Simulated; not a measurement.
Input file:

```yaml
crystal:
  periodic: [false, false, false]
  atoms:
    - {symbol: Al, position_ang: [0.000864, 0.000000, 0.741532]}
    - {symbol: C, position_ang: [0.005120, 0.000000, -1.259674]}
    - {symbol: H, position_ang: [-1.050665, -0.000005, -1.547975]}
    - {symbol: H, position_ang: [0.483252, 0.899581, -1.645861]}
    - {symbol: H, position_ang: [0.483261, -0.899577, -1.645861]}
basis:
  gaussian: {orbitals: cc-pVDZ}
magnetization: {spin_polarized: true, initial_magnetization: 0}
hamiltonian: {xc: {name: revPBE}}
```

```sh
$ dft run in.yaml --threads 1 --pin off --events-out ev --progress --plain --max-ram 2393MiB
```

**Question.** Roughly how long does this take on 1 thread of Arm Neoverse V1, shared host, and how much host memory?

**Answer.** 1.4 s wall and 0.09 GiB.

```
607 factors; their error is unknown
mean field evaluation 1: about -7671.8084 eV, gradient 4.0e1 eV
mean field evaluation 2: about -7635.4102 eV, gradient 6.7e1 eV
mean field evaluation 4: about -7679.9740 eV, gradient 3.2e0 eV
mean field evaluation 8: about -7680.0925 eV, gradient 4.1e-2 eV
mean field evaluation 16: about -7680.0661 eV, gradient 1.9e-5 eV
mean field -7680.06608477 eV, -282.2372228795 hartree, gradient 1.9e-5 eV, S^2 0.000000; 2 other end points of the search recorded, 0 dependent functions left out
reference -7680.06612075 eV, -282.2372242017 hartree; 11, 11 occupied and 36, 36 virtual orbitals, 607 factors
Total energy: -7680.06612075 eV, -282.2372242017 hartree
```
